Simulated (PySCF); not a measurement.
A molecule has these computed properties:

| Quantity | Result |
|---|---|
| orbital gap (PBE/def2-TZVPD, PySCF; gas phase, geometry B3LYP-D3(BJ)/def2-TZVPD) | 1.32 eV |
| mean static polarisability (ωB97X/def2-TZVPD, PySCF; gas phase, geometry B3LYP-D3(BJ)/def2-TZVPD) | 47.1 bohr³ |
| mean static polarisability (PBE/def2-TZVPD, PySCF; gas phase, geometry B3LYP-D3(BJ)/def2-TZVPD) | 65.8 bohr³ |
| highest occupied level (ωB97X/def2-TZVPD, PySCF; gas phase, geometry B3LYP-D3(BJ)/def2-TZVPD) | -6.60 eV |
| highest occupied level (B3LYP/def2-TZVPD, PySCF; gas phase, geometry B3LYP-D3(BJ)/def2-TZVPD) | -4.47 eV |
| orbital gap (ωB97X/def2-TZVPD, PySCF; gas phase, geometry B3LYP-D3(BJ)/def2-TZVPD) | 6.39 eV |
| mean static polarisability (B3LYP/def2-TZVPD, PySCF; gas phase, geometry B3LYP-D3(BJ)/def2-TZVPD) | 58.5 bohr³ |
| dipole moment (ωB97X/def2-TZVPD, PySCF; gas phase, geometry B3LYP-D3(BJ)/def2-TZVPD) | 10.22 D |
| dipole moment (B3LYP/def2-TZVPD, PySCF; gas phase, geometry B3LYP-D3(BJ)/def2-TZVPD) | 8.84 D |

### Question
Identify it.
A. C2H3O (SMILES C[C]=O, multiplicity 2)
B. H2O (SMILES O)
C. OSr (SMILES [O]=[Sr])
D. O2Se⁺ (selenium dioxide cation, SMILES of the neutral O=[Se]=O, charge +1, multiplicity 2)

### Answer
C, OSr (SMILES [O]=[Sr]). The others differ: H2O (SMILES O) has mean static polarisability 9.86 bohr³ (B3LYP/def2-TZVPD, PySCF) and dipole moment 1.85 D (B3LYP/def2-TZVPD, PySCF); O2Se⁺ (selenium dioxide cation, charge +1, multiplicity 2) has mean static polarisability 28.0 bohr³ (PBE/def2-TZVPD, PySCF; gas phase, geometry r2SCAN-D4/def2-TZVP) and mean static polarisability 32.5 bohr³ (B3LYP/def2-TZVPD, PySCF; gas phase, geometry B3LYP-D3(BJ)/def2-TZVP); C2H3O (SMILES C[C]=O, multiplicity 2) has dipole moment 2.59 D (B3LYP/def2-TZVPD, PySCF; gas phase, geometry PBE0-D3(BJ)/def2-TZVP) and mean static polarisability 32.2 bohr³ (PBE/def2-TZVPD, PySCF; gas phase, geometry PBE0-D3(BJ)/def2-TZVP).
